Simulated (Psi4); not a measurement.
# CH2ClF (chlorofluoromethane): B2PLYP/aug-cc-pVDZ (density fitting for correlation)

What is the vertical electron affinity of CH2ClF (chlorofluoromethane) at B2PLYP/aug-cc-pVDZ (density fitting for correlation)? 

The calculation is run with Psi4 1.11.

1 further run of the same task is left out (set aside as unsound or not needed).

## 1. The structure to begin with

CH2ClF has 5 atoms, charge 0, and is taken as a singlet. SMILES: `FCCl`. The shape is that of a PBE0-D4/def2-TZVP optimisation.

Bond lengths: F1–C2 1.355 Å, C2–Cl3 1.766 Å, C2–H4 1.089 Å, C2–H5 1.089 Å. Angles: F1–C2–Cl3 110.5°, F1–C2–H4 109.3°, F1–C2–H5 109.3°, Cl3–C2–H4 107.8°, Cl3–C2–H5 107.8°, H4–C2–H5 112.3°.

## 2. A single-point energy at B2PLYP/aug-cc-pVDZ (density fitting for correlation)

The input, job.json:

```json
{
  "schema_name": "qcschema_input",
  "schema_version": 1,
  "molecule": {
    "schema_name": "qcschema_molecule",
    "schema_version": 2,
    "symbols": ["F", "C", "Cl", "H", "H"],
    "geometry": [-1.83388472, 1.05922929, 1.44847507, 0.15790551, 0.16879034, 0.1097364, -0.79929746, -2.32982444, -1.88606006, 1.5724978, -0.57183113, 1.408942, 0.90275996, 1.67367374, -1.08107452],
    "molecular_charge": 0,
    "molecular_multiplicity": 1,
    "fix_symmetry": "c1"
  },
  "driver": "energy",
  "model": {
    "method": "b2plyp",
    "basis": "aug-cc-pVDZ"
  },
  "keywords": {
    "reference": "rks",
    "puream": true,
    "e_convergence": 1e-09,
    "d_convergence": 1e-08,
    "scf_type": "pk",
    "dft_radial_points": 99,
    "dft_spherical_points": 590,
    "num_frozen_docc": 7
  }
}
```

On the command line:

```bash
$ psi4 --qcschema job.json -n 1 --memory 2200MB
```

stdout (excerpt; [...] marks lines left out):

```text
[...]
  Running in c1 symmetry.
[...]
  Nuclear repulsion =  101.669889247299878
[...]
  Multiplicity = 1
[...]
  Nalpha       = 17
  Nbeta        = 17
[...]
    Number of basis functions: 91
[...]
   @RKS iter   1:  -598.91451228980270   -2.96663e-01   3.05782e-03 DIIS/ADIIS
[...]
   @RKS iter  11:  -598.94976690878241   -1.36424e-12   2.92887e-09 DIIS
[...]
    Orbital Energies [Eh]
    ---------------------
    Doubly Occupied:
       1A   -102.933125     2A    -25.401171     3A    -10.779575
       4A     -9.930178     5A     -7.569884     6A     -7.563027
       7A     -7.562641     8A     -1.411662     9A     -0.991300
      10A     -0.796038    11A     -0.627350    12A     -0.622748
      13A     -0.584889    14A     -0.478472    15A     -0.457076
      16A     -0.391303    17A     -0.374766
[...]
  @RKS Final Energy:  -598.94976690878241
   => Energetics <=
    Nuclear Repulsion Energy =            101.6698892472998779
    One-Electron Energy =               -1028.9739264794370683
    Two-Electron Energy =                 349.7711145178957395
    DFT Exchange-Correlation Energy =     -21.4168441945410777
    Empirical Dispersion Energy =           0.0000000000000000
    VV10 Nonlocal Energy =                  0.0000000000000000
    Total Energy =                       -598.9497669087825216
[...]
 Multipole Moments:
 ------------------------------------------------------------------------------------
     Multipole            Electronic (a.u.)      Nuclear  (a.u.)        Total (a.u.)
 ------------------------------------------------------------------------------------
 L = 1.  Multiply by 2.5417464519 to convert [e a0] to [Debye]
 Dipole X            :         -1.8302730            2.5379658            0.7076928
 Dipole Y            :         -0.8875568            1.1537883            0.2662315
 Dipole Z            :         -0.3081139            0.3578521            0.0497382
 Magnitude           :                                                    0.7577481
[...]
```

The result, in JSON:

```text
{
 "driver": "energy",
 "model": {
  "method": "b2plyp",
  "basis": "aug-cc-pVDZ"
 },
 "success": true,
 "return_result": -599.112747760038,
 "properties": {
  "calcinfo_nbasis": 91,
  "calcinfo_nmo": 91,
  "calcinfo_nalpha": 17,
  "calcinfo_nbeta": 17,
  "calcinfo_natom": 5,
  "nuclear_repulsion_energy": 101.66988924729988,
  "return_energy": -599.112747760038,
  "scf_one_electron_energy": -1028.973926479437,
  "scf_two_electron_energy": 349.77111451789574,
  "scf_xc_energy": -21.416844194541078,
  "scf_dipole_moment": [0.7076928269382374, 0.2662314960678698, 0.04973823397490018],
  "scf_total_energy": -598.9497669087824,
  "scf_iterations": 11
 }
}
```

Run time: 8.7 s. Hardware: 1 thread of Intel Xeon 6975P-C (Granite Rapids), shared host; peak memory 1.2 GiB.

## 3. The doublet anion

The input, ch2clf.xyz:

```xyz
5
CH2ClF
F     -0.970450     0.560520     0.766500
C      0.083560     0.089320     0.058070
Cl    -0.422970    -1.232890    -0.998060
H      0.832130    -0.302600     0.745580
H      0.477720     0.885670    -0.572080
```

The input, calc.py:

```python
import psi4

psi4.set_memory('2200 MB')
psi4.set_num_threads(1)
psi4.core.set_output_file('output.dat', False)

with open('ch2clf.xyz') as f:
    atoms = ''.join(f.readlines()[2:])
molecule = psi4.geometry('-1 2\n' + atoms + 'symmetry c1\nno_reorient\nno_com')

options = {'basis': 'aug-cc-pVDZ', 'reference': 'uks', 'puream': True, 'e_convergence': 1e-09, 'd_convergence': 1e-08, 'scf_type': 'pk', 'dft_radial_points': 99, 'dft_spherical_points': 590, 'num_frozen_docc': 7, 'maxiter': 100}
psi4.set_options(options)

result = psi4.energy('B2PLYP')
print(f'B2PLYP energy: {result:.10f} Eh')
```

On the command line:

```bash
$ python calc.py
```

output.dat (excerpt; [...] marks lines left out):

```text
[...]
  Running in c1 symmetry.
[...]
  Nuclear repulsion =  101.669889195457586
[...]
  Multiplicity = 2
[...]
  Nalpha       = 18
  Nbeta        = 17
[...]
    Number of basis functions: 91
[...]
   @UKS iter   1:  -598.70430915916643   -8.64600e-02   5.32888e-03 DIIS/ADIIS
[...]
   @UKS iter  15:  -598.92242726792176   -9.20863e-12   8.29985e-09 DIIS
[...]
   @S^2 Observed:                7.500944694E-01
[...]
    Orbital Energies [Eh]
    ---------------------
    Alpha Occupied:
       1A   -102.800117     2A    -25.263926     3A    -10.631554
       4A     -9.797322     5A     -7.436861     6A     -7.430353
       7A     -7.429958     8A     -1.274284     9A     -0.856436
      10A     -0.655590    11A     -0.485108    12A     -0.483049
      13A     -0.449393    14A     -0.338027    15A     -0.320436
      16A     -0.260062    17A     -0.240471    18A      0.051009
    Alpha Virtual:
      19A      0.119166    20A      0.144282    21A      0.167012
      22A      0.197551    23A      0.225564    24A      0.229433
      25A      0.229707    26A      0.235981    27A      0.275871
[...]
  @UKS Final Energy:  -598.92242726792176
   => Energetics <=
    Nuclear Repulsion Energy =            101.6698891954575856
    One-Electron Energy =               -1033.5952763663754013
    Two-Electron Energy =                 354.4626837200701743
    DFT Exchange-Correlation Energy =     -21.4597238170741065
    Empirical Dispersion Energy =           0.0000000000000000
    VV10 Nonlocal Energy =                  0.0000000000000000
    Total Energy =                       -598.9224272679216483
[...]
 Multipole Moments:
 ------------------------------------------------------------------------------------
     Multipole            Electronic (a.u.)      Nuclear  (a.u.)        Total (a.u.)
 ------------------------------------------------------------------------------------
 L = 1.  Multiply by 2.5417464519 to convert [e a0] to [Debye]
 Dipole X            :         24.8033298          -26.6703284           -1.8669986
 Dipole Y            :         27.0081827          -27.9593673           -0.9511846
 Dipole Z            :         17.6848574          -18.0404594           -0.3556020
 Magnitude           :                                                    2.1252973
[...]
```

Standard output:

```text
B2PLYP energy: -599.0875619470 Eh
```

Wall time 16 s (1 thread of Intel Xeon 6975P-C (Granite Rapids), shared host); peak memory 1.2 GiB.

## 4. What came out

At B2PLYP/aug-cc-pVDZ (density fitting for correlation), 7 core orbitals frozen:

| quantity | value |
| --- | --- |
| singlet CH2ClF: total energy | -599.11275 Eh |
| singlet CH2ClF: HOMO energy (SCF part's orbitals) | -10.20 eV |
| singlet CH2ClF: LUMO energy (SCF part's orbitals) | 0.27 eV |
| singlet CH2ClF: HOMO–LUMO gap (SCF part's orbitals) | 10.47 eV |
| doublet anion: total energy | -599.08756 Eh |
| doublet anion: HOMO energy (SCF part's orbitals) (highest over α and β) | 1.39 eV |
| doublet anion: LUMO energy (SCF part's orbitals) (lowest over α and β) | 3.24 eV |
| doublet anion: ⟨S²⟩ | 0.750 |
| vertical electron affinity (to the doublet anion) | -0.685 eV |

In words: The anion lies 0.69 eV (66.1 kJ/mol) above the neutral: the electron isn't bound at this level, and such a value depends on the basis. The HOMO (doublet anion) lies at positive energy, 1.39 eV; only total energies tell whether the electron is bound.
